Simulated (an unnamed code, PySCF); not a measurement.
The pair A = HF (SMILES F) (first 2 atoms), B = HF (SMILES F); geometry from B3LYP-D3(BJ)/def2-TZVP.
(charge 0, multiplicity 1):
```xyz
4

F     -0.0019    -0.0457     0.2412
H     -0.5306    -0.7020    -0.1468
F     -0.1421    -0.3361     2.9375
H      0.0030    -0.1143     2.0442
```

Frozen-core correlation. Rows in 6-31G* carry no dispersion term and start afresh at each structure (6-31G* with six Cartesian d functions). MP2/6-31G* freezes PySCF's default core.

Codes used: unnamed code (Gaussian basis) for Hartree–Fock, density functionals and correlated methods; PySCF for 6-31G* rows. Values without a source in brackets are computed.

Total energies (hartree), monomers frozen at their geometry in the pair:

| structure | B3LYP/6-31G* | MP2/6-31G* | MP2/aug-cc-pVDZ |
|---|---|---|---|
| AB | -200.8534763 | -200.3762235 | -200.5190123 |
| A in the pair's basis | -100.4240873 | -100.1856398 | -100.2565158 |
| B in the pair's basis | -100.4207456 | -100.1828913 | -100.2561749 |
| A | -100.4201341 | -100.1821307 | -100.2557936 |
| B | -100.4201677 | -100.1821667 | -100.2557506 |

Task: Work out the interaction energy without and with the counterpoise correction, and the superposition error, for each level.

Result: 
E(AB) − E(A) − E(B), times 627.509 kcal/mol, with the monomers in their own basis and then in the pair's basis:
- B3LYP/6-31G*: -8.27 uncorrected, -5.42 corrected; the monomers gain 2.84 kcal/mol from borrowed functions
- MP2/6-31G*: -7.48 uncorrected, -4.83 corrected; the monomers gain 2.66 kcal/mol from borrowed functions
- MP2/aug-cc-pVDZ: -4.69 uncorrected, -3.97 corrected; the monomers gain 0.72 kcal/mol from borrowed functions

The unnamed code is a first-principles code.
